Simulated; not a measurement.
Computed with an electronic-structure code on PBE0-D4/def2-TZVP structures; ΔE is electronic, products minus reactants. CBS: MP2 limit from def2 TZ/QZ plus the TZ coupled-cluster correction, frozen cores. This one scheme is used for every species, atoms too. Functionals use def2-TZVPP. B3LYP here is the variant with VWN-RPA as its local correlation; programs differ in this. No spin–orbit coupling; open shells (•) take unrestricted orbitals. Spin–orbit coupling would lower the free atoms: a little for C, O, S. Each species was taken in one conformer, which may not be the lowest.

Consider the atomization: `OC1CCS1` → 3 C• + 6 H• + O• + S•.

**Question.** What is ΔE at CCSD(T)/CBS? (An estimate is asked.)

**Answer.** Computed: +4275.2 kJ/mol.

**Question.** What do these levels give: B3LYP-D4, PBE0, HF/def2-TZVPP, SCS-MP2/def2-TZVPP, HF/def2-QZVPP, MP2/CBS(def2)? (Best estimate.)

**Answer.** The program gave: B3LYP-D4 4260.4, PBE0 4295.4, HF/def2-TZVPP 3028.5, SCS-MP2/def2-TZVPP 4210.4, HF/def2-QZVPP 3032.6, MP2/CBS(def2) 4362.7 kJ/mol.

Largest T1 diagnostic among the species: 0.011.

In def2-TZVPP, CCSD(T) changes the Hartree–Fock value by +1131.7 kJ/mol (the triples alone add +74.8 kJ/mol) and MP2 changes it by +1219.2 kJ/mol; breaking electron pairs costs correlation energy, which Hartree–Fock lacks. From PBE to PBE0 (25 % exact exchange), in def2-TZVPP and without D4, ΔE moves by −85.7 kJ/mol: exact exchange takes away binding that semilocal exchange gives to molecules.

For atomizations the MP2-based limit and the directly extrapolated one differ by several kJ/mol either way, and by 10 to 25 for some Ge, Se and Sn compounds, so smaller differences from it don't rank the levels.

Wall-clock times of runs on species here (11 atoms): PBE0-D4/def2-TZVPP single point, 2.9 s; B3LYP-D4/def2-TZVPP single point, 4.6 s; MP2/def2-QZVPP single point, 24 s; PBE0-D4/def2-TZVP relaxation, 27 s; CCSD(T)/def2-TZVPP single point, 2.5 min. They ran on 4 threads of Arm Neoverse V1. The hosts were shared with other jobs. The program was a development build.
